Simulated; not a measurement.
Rock-salt CaTe was calculated with PBE (plane waves, PAW).

Settings: plane-wave cutoff 520 eV, 10×10×10 k mesh, Fermi–Dirac smearing 0.01 eV, scalar-relativistic PAW data made under PBE.

Response to compression and expansion:

```tsv
V (Å³/atom)	P (GPa)	direct gap at Γ (eV)	smallest gap on the k mesh (eV)
30.703	2.62	2.921	1.388
31.356	1.65	2.943	1.451
32.009	0.79	2.963	1.510
32.662	0.00	2.979	1.564
33.316	-0.71	2.944	1.614
33.969	-1.35	2.850	1.661
34.622	-1.92	2.759	1.705
```

The fundamental gap (1.56 eV at the equilibrium volume, with added k points) lies elsewhere than Γ–Γ.

Spin–orbit coupling is not included; with these elements it can move the gap by several tenths of an eV or more.
